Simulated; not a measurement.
# CO2+ (doublet): energies up the ladder, part 2 of 2

The task, for CO2+ (doublet): energies up the ladder. Charge +1. Spin multiplicity 2.

Gaussian bases. The steps go on from the part before.

## (8) Single point, wB97M-V/def2-TZVPP

Contents of input.yaml:

```yaml
crystal:
  periodic: [false, false, false]
  atoms:
    - { symbol: O, position_ang: [0.0, 0.0, -1.16850827] }
    - { symbol: C, position_ang: [0.0, 0.0, 0.0] }
    - { symbol: O, position_ang: [0.0, 0.0, 1.16850827] }
magnetization:
  spin_polarized: true
  initial_magnetization: 1
total_charge: 1
basis:
  gaussian: { orbitals: def2-TZVPP }
hamiltonian:
  xc: { name: wB97M-V }
```

On the command line:

```bash
dft run input.yaml --threads 2 --pin off --max-ram 5120MiB --backend cpu --events-out ev --progress --plain --runs-dir out
```

The program printed, shortened:

```text
Warning: RAYON_NUM_THREADS=2 ignored (pool sized by the plan → 2); use --threads N
[...]
Functional definition: wB97M-V
[...]
  gx(w, u) = 1 - cx + cx01*u + cx10*w
  gss(w, u) = css00 + css04*u^4 + css10*w + css20*w^2 + css43*w^4*u^3
  gos(w, u) = cos00 + cos10*w + (cos20 + cos21*u)*w^2 + (cos60 + cos61*u)*w^6
[...]
      + integral(e_c_pw_mod_opposite_spin*gos(b97_w_opposite, b97_u_opposite)) + vv10(b, c)
482 factors; their error is unknown
93 factors; integrals over basis functions are off by at most 3.8e-5 eV
[...]
mean field -5118.93457302 eV, -188.1173758202 hartree, gradient 2.7e-5 eV, S^2 0.783455; 0 other end points of the search recorded, 0 dependent functions left out
reference -5118.93459410 eV, -188.1173765945 hartree; 11, 10 occupied and 82, 83 virtual orbitals, 482 factors
Total energy: -5118.93459410 eV, -188.1173765945 hartree
```

Wall time 4.9 s (2 threads of Intel Xeon at 2.50GHz (Skylake/Cascade Lake), shared host); peak memory 0.21 GiB.

## (9) Single point, B2PLYP/def2-TZVPP

Changes to input.yaml since step 8:

```diff
@@ -13,2 +13,2 @@
 hamiltonian:
-  xc: { name: wB97M-V }
+  xc: { name: B2PLYP }
```

On the command line:

```bash
dft run input.yaml --threads 2 --pin off --max-ram 5120MiB --backend cpu --events-out ev --progress --plain --runs-dir out
```

The program printed, shortened:

```text
Warning: RAYON_NUM_THREADS=2 ignored (pool sized by the plan → 2); use --threads N
[...]
Functional definition: B2PLYP
[...]
614 factors; integrals over basis functions are off by at most 1.3e-3 eV
[...]
mean field -5111.96676548 eV, -187.8613136159 hartree, gradient 3.1e-6 eV, S^2 0.836059; 0 other end points of the search recorded, 0 dependent functions left out
3 core orbitals not correlated: weight in the atoms' cores, before any rotation towards them, 1.000 or more for the frozen orbitals, at most 0.000 for the correlated occupied ones
reference -5111.96684647 eV, -187.8613165921 hartree; 8, 7 occupied and 82, 83 virtual orbitals, 614 factors
second order -18.14280796 eV of doubles, -0.00000000 eV of singles
Total energy: -5116.86540462 eV, -188.0413352838 hartree
```

Run time: 3.6 s. Hardware: 2 threads of Intel Xeon at 2.50GHz (Skylake/Cascade Lake), shared host; peak memory 0.15 GiB.

## (10) Single point, LDA/def2-TZVPP

Changes to input.yaml since step 9:

```diff
@@ -13,2 +13,2 @@
 hamiltonian:
-  xc: { name: B2PLYP }
+  xc: lda
```

On the command line:

```bash
dft run input.yaml --threads 2 --pin off --max-ram 5120MiB --backend cpu --events-out ev --progress --plain --runs-dir out
```

The program printed:

```text
Warning: RAYON_NUM_THREADS=2 ignored (pool sized by the plan → 2); use --threads N
[... 1 set-up line as earlier in the session ...]
Functional definition: SPW92
  exchange = slater_x
  correlation = pw_c
482 factors; their error is unknown
mean field evaluation 1: about -5075.1714 eV, gradient 4.8e1 eV
mean field evaluation 2: about -5063.0639 eV, gradient 7.6e1 eV
mean field evaluation 4: about -5081.6622 eV, gradient 5.6e0 eV
mean field evaluation 8: about -5081.7519 eV, gradient 1.8e0 eV
mean field evaluation 16: about -5081.7598 eV, gradient 2.3e-4 eV
mean field evaluation 32: about -5081.7598 eV, gradient 1.5e-3 eV
mean field -5081.75981644 eV, -186.7512287136 hartree, gradient 5.7e-5 eV, S^2 0.756583; 2 other end points of the search recorded, 0 dependent functions left out
reference -5081.75983165 eV, -186.7512292725 hartree; 11, 10 occupied and 82, 83 virtual orbitals, 482 factors
Total energy: -5081.75983165 eV, -186.7512292725 hartree
```

Wall time 2.4 s (2 threads of Intel Xeon at 2.50GHz (Skylake/Cascade Lake), shared host); peak memory 0.12 GiB.

## (11) Single point, PBE0-D4/def2-SVP

Changes to input.yaml since step 10:

```diff
@@ -11,4 +11,5 @@
 basis:
-  gaussian: { orbitals: def2-TZVPP }
+  gaussian: { orbitals: def2-SVP }
 hamiltonian:
-  xc: lda
+  xc: pbe0
+  dispersion: d4
```

On the command line:

```bash
dft run input.yaml --threads 2 --pin off --max-ram 5120MiB --backend cpu --events-out ev --progress --plain --runs-dir out
```

The program printed:

```text
Warning: RAYON_NUM_THREADS=2 ignored (pool sized by the plan → 2); use --threads N
[... 2 set-up lines as earlier in the session ...]
  parameter a = 0.25
[... 2 set-up lines as earlier in the session ...]
  exchange = (1 - a)*pbe_x(kappa = kappa, mu = beta*pi^2/3) + a*exact_x
[... 1 set-up line as earlier in the session ...]
400 factors; integrals over basis functions are off by at most 1.3e-3 eV
mean field evaluation 1: about -5104.2699 eV, gradient 3.5e1 eV
mean field evaluation 2: about -5099.8542 eV, gradient 5.1e1 eV
mean field evaluation 4: about -5108.4404 eV, gradient 8.0e-1 eV
mean field evaluation 8: about -5108.6207 eV, gradient 2.2e-2 eV
mean field evaluation 16: about -5108.6207 eV, gradient 4.9e-5 eV
mean field -5108.62070545 eV, -187.7383481778 hartree, gradient 4.4e-5 eV, S^2 0.787564; 0 other end points of the search recorded, 0 dependent functions left out
reference -5108.62071490 eV, -187.7383485251 hartree; 11, 10 occupied and 31, 32 virtual orbitals, 400 factors
Total energy: -5108.63707479 eV, -187.7389497401 hartree
```

Wall time 1.4 s (2 threads of Intel Xeon at 2.50GHz (Skylake/Cascade Lake), shared host); peak memory 0.098 GiB.

## (12) Single point, PBE-D4/def2-SVP

Changes to input.yaml since step 11:

```diff
@@ -13,3 +13,3 @@
 hamiltonian:
-  xc: pbe0
+  xc: pbe
   dispersion: d4
```

On the command line:

```bash
dft run input.yaml --threads 2 --pin off --max-ram 5120MiB --backend cpu --events-out ev --progress --plain --runs-dir out
```

The program printed, shortened:

```text
Warning: RAYON_NUM_THREADS=2 ignored (pool sized by the plan → 2); use --threads N
[... 6 set-up lines as earlier in the session ...]
444 factors; their error is unknown
mean field evaluation 1: about -5103.4059 eV, gradient 4.1e1 eV
mean field evaluation 2: about -5091.6533 eV, gradient 7.1e1 eV
mean field evaluation 4: about -5109.1361 eV, gradient 6.7e-1 eV
mean field evaluation 8: about -5109.1266 eV, gradient 5.9e-3 eV
mean field evaluation 16: about -5109.1267 eV, gradient 1.2e-1 eV
mean field -5109.12657808 eV, -187.7569386540 hartree, gradient 2.8e-5 eV, S^2 0.761341; 2 other end points of the search recorded, 0 dependent functions left out
reference -5109.12659067 eV, -187.7569391169 hartree; 11, 10 occupied and 31, 32 virtual orbitals, 444 factors
Total energy: -5109.14670142 eV, -187.7576781730 hartree
```

It took 1.3 s on 2 threads of Intel Xeon at 2.50GHz (Skylake/Cascade Lake), shared host; peak memory 0.098 GiB.

## (13) Single point, CCSD(T)/def2-TZVPP

Changes to input.yaml since step 12:

```diff
@@ -11,5 +11,6 @@
 basis:
-  gaussian: { orbitals: def2-SVP }
-hamiltonian:
-  xc: pbe
-  dispersion: d4
+  gaussian: { orbitals: def2-TZVPP }
+correlation:
+  method: ccsd_t
+scf:
+  omitted_lower_state_checks: [cluster_reference]
```

On the command line:

```bash
dft run input.yaml --threads 2 --pin off --max-ram 5120MiB --backend cpu --events-out ev --progress --plain --runs-dir out
```

The program printed, shortened:

```text
Warning: RAYON_NUM_THREADS=2 ignored (pool sized by the plan → 2); use --threads N
[...]
Functional definition: HF
[...]
614 factors; integrals over basis functions are off by at most 1.3e-3 eV
[...]
mean field -5095.61146625 eV, -187.2602674550 hartree, gradient 1.8e-6 eV, S^2 0.965993; 2 other end points of the search recorded, 0 dependent functions left out
3 core orbitals not correlated: weight in the atoms' cores, before any rotation towards them, 1.000 or more for the frozen orbitals, at most 0.000 for the correlated occupied ones
reference -5095.61146625 eV, -187.2602674550 hartree; 8, 7 occupied and 82, 83 virtual orbitals, 614 factors
second order -14.04437278 eV of doubles, -0.00000000 eV of singles
cycle   1  -13.96946293 eV  change    7.5e-2 eV  update   1.2e-1
[...]
cycle  10  -14.84227395 eV  change    1.8e-5 eV  update   1.5e-5
perturbative correction -0.68700469 eV, -0.0252469566 hartree
Total energy: -5111.14074489 eV, -187.8309579189 hartree
Checks for a lower state left out: cluster_reference
```

Run time: 10 s. Hardware: 2 threads of Intel Xeon at 2.50GHz (Skylake/Cascade Lake), shared host; peak memory 0.46 GiB.

## (14) Single point, CCSD(T)/def2-QZVPP

Changes to input.yaml since step 13:

```diff
@@ -11,3 +11,3 @@
 basis:
-  gaussian: { orbitals: def2-TZVPP }
+  gaussian: { orbitals: def2-QZVPP.json }
 correlation:
```

On the command line:

```bash
dft run input.yaml --threads 2 --pin off --max-ram 5120MiB --backend cpu --events-out ev --progress --plain --runs-dir out
```

The program printed, shortened:

```text
Warning: RAYON_NUM_THREADS=2 ignored (pool sized by the plan → 2); use --threads N
[...]
[... 1 set-up line as earlier in the session ...]
[...]
1096 factors; integrals over basis functions are off by at most 1.0e-3 eV
[...]
mean field -5095.82802640 eV, -187.2682258940 hartree, gradient 1.5e-6 eV, S^2 0.967025; 2 other end points of the search recorded, 0 dependent functions left out
3 core orbitals not correlated: weight in the atoms' cores, before any rotation towards them, 1.000 or more for the frozen orbitals, at most 0.000 for the correlated occupied ones
reference -5095.82802640 eV, -187.2682258940 hartree; 8, 7 occupied and 160, 161 virtual orbitals, 1096 factors
second order -15.15630279 eV of doubles, -0.00000000 eV of singles
cycle   1  -14.93298002 eV  change    2.2e-1 eV  update   1.2e-1
[...]
cycle  11  -15.81355827 eV  change   -1.8e-5 eV  update   5.4e-6
perturbative correction -0.76352170 eV, -0.0280589048 hartree
Total energy: -5112.40510637 eV, -187.8774223464 hartree
Checks for a lower state left out: cluster_reference
```

Wall time 62 s (2 threads of Intel Xeon at 2.50GHz (Skylake/Cascade Lake), shared host); peak memory 1.9 GiB.

## (15) Extrapolation to the basis-set limit

CCSD(T)/CBS estimate, frozen core: CCSD(T) correlation extrapolated, from def2-TZVPP and def2-QZVPP: mean field -5095.8579 eV, total -5113.2111 eV. The exponents are 7.88 (mean field) and 2.97 (correlation).

## (16) Geometries side by side

| level | O1–C2 (Å) | C2–O3 (Å) | rotational constants (MHz) | highest frequency (cm⁻¹) | CPU time |
| --- | --- | --- | --- | --- | --- |
| PBE0-D4/def2-TZVPP | 1.1685 | 1.1685 | 11570 | 1415 | 21 s |

Constants are for the commonest isotopes at the equilibrium geometry; times are CPU times of the relaxations.

## (17) Total energies

```
               level  energy (eV)  CPU time
   PBE-D4/def2-TZVPP   -5115.1728     3.9 s
r2SCAN-D4/def2-TZVPP   -5117.8711     6.9 s
 B3LYP-D4/def2-TZVPP   -5120.2143     3.5 s
  wB97M-V/def2-TZVPP   -5118.9346     8.5 s
   B2PLYP/def2-TZVPP   -5116.8654     5.8 s
      LDA/def2-TZVPP   -5081.7598       3 s
    PBE0-D4/def2-SVP   -5108.6371     2.2 s
     PBE-D4/def2-SVP   -5109.1467     2.1 s
  CCSD(T)/def2-TZVPP   -5111.1407      18 s
  CCSD(T)/def2-QZVPP   -5112.4051   1.9 min
         CCSD(T)/CBS   -5113.2111         -
```

## (18) Summary of results

The summary covers parts 1 to 2.

| quantity | value |
| --- | --- |
| O1–C2 at PBE0-D4/def2-TZVPP | 1.169 Å |
| C2–O3 at PBE0-D4/def2-TZVPP | 1.169 Å |
| frequencies at PBE0-D4/def2-TZVPP | 490 to 1415 cm⁻¹ |
| energy at CCSD(T)/CBS | -5113.211 eV |

In words: No mode is imaginary, so the geometry is a minimum. These totals serve in differences with atoms or fragments at the same level; alone they don't rank the methods. <S²> exceeds the pure value by up to 0.22: some mean fields break spin symmetry, which blurs their results.
